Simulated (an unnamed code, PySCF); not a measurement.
Reaction (SMILES): C[Si](Cl)(Cl)Cl + 4 [H][H] (H2) -> C (CH4) + 3 Cl (HCl) + [SiH4] (SiH4)
Structures are relaxed separately at B3LYP-D3(BJ)/def2-TZVP in the unnamed code. Frequencies are from the unnamed code or PySCF.

Property: energy of full hydrogenation (enthalpy at 298 K, with B3LYP-D3(BJ) rigid-rotor harmonic-oscillator terms), in kcal/mol. Correlated levels leave the core frozen unless marked. No spin-orbit coupling. No relativistic terms. CBS marks a two-point X^-3 extrapolation of the correlation energy; Hartree-Fock from the larger set. [CCSD(T)-MP2]/basis is that difference in the basis named.

From measured enthalpies of formation at 298 K: 50.7 kcal/mol (C[Si](Cl)(Cl)Cl -126.4, CRC Handbook; [H][H] (H2) 0.0, ATcT 1.112; C (CH4) -17.8, ATcT 1.112; Cl (HCl) -22.0, ATcT 1.112; [SiH4] (SiH4) 8.2, G2/97 table). It holds spin-orbit effects, which the calculations lack, and core correlation, which the frozen-core levels lack. This is an older compilation, not checked against later work.

```
level                                                                             program  energy of full hydrogenation (kcal/mol)  error against measurement
-------------------------------------------------------------------------  --------------  ---------------------------------------  -------------------------
HF/6-31G*                                                                         unnamed                                     41.9                       -8.8
PBE-D4/def2-TZVPD                                                         unnamed + dftd4                                     59.0                        8.3
r2SCAN-D4/def2-TZVPD                                                      unnamed + dftd4                                     62.9                       12.2
B3LYP-D3(BJ)/def2-TZVPD                                                   unnamed + dftd3                                     56.8                        6.1
PBE0/6-31G*                                                                       unnamed                                     56.1                        5.4
PBE0-D3(BJ)/def2-TZVP                                                     unnamed + dftd3                                     59.1                        8.4
PBE0-D4/def2-TZVPD                                                        unnamed + dftd4                                     57.6                        6.9
PBE0/def2-TZVPD                                                                   unnamed                                     53.4                        2.7
BHLYP-D4/def2-TZVPD                                                       unnamed + dftd4                                     55.4                        4.7
TPSSh-D4/def2-TZVPD                                                         PySCF + dftd4                                     60.3                        9.6
r2SCAN0-D4/def2-TZVPD                                                     unnamed + dftd4                                     60.6                        9.9
B2PLYP-D4/def2-TZVPD                                                      unnamed + dftd4                                     58.9                        8.2
B2PLYP/def2-TZVPD                                                                 unnamed                                     55.5                        4.8
RPA@PBE/cc-pV(Q+d)Z                                                               unnamed                                     52.6                        1.9
MP2/aug-cc-pV(T+d)Z                                                               unnamed                                     62.9                       12.2
RI-MP2/aug-cc-pV(T+d)Z                                                            unnamed                                     62.8                       12.1
SCS-MP2/aug-cc-pV(D+d)Z                                                           unnamed                                     44.5                       -6.2
SCS-MP2/cc-pV(T+d)Z                                                               unnamed                                     56.3                        5.6
CCSD/cc-pV(D+d)Z                                                                  unnamed                                     37.2                      -13.5
CCSD(T)/aug-cc-pV(D+d)Z                                                           unnamed                                     40.5                      -10.2
RI-MP2/CBS(aug-cc-pV(T+d)Z,aug-cc-pV(Q+d)Z)+[CCSD(T)-MP2]/aug-cc-pV(T+d)Z         unnamed                                     58.9                        8.2
```
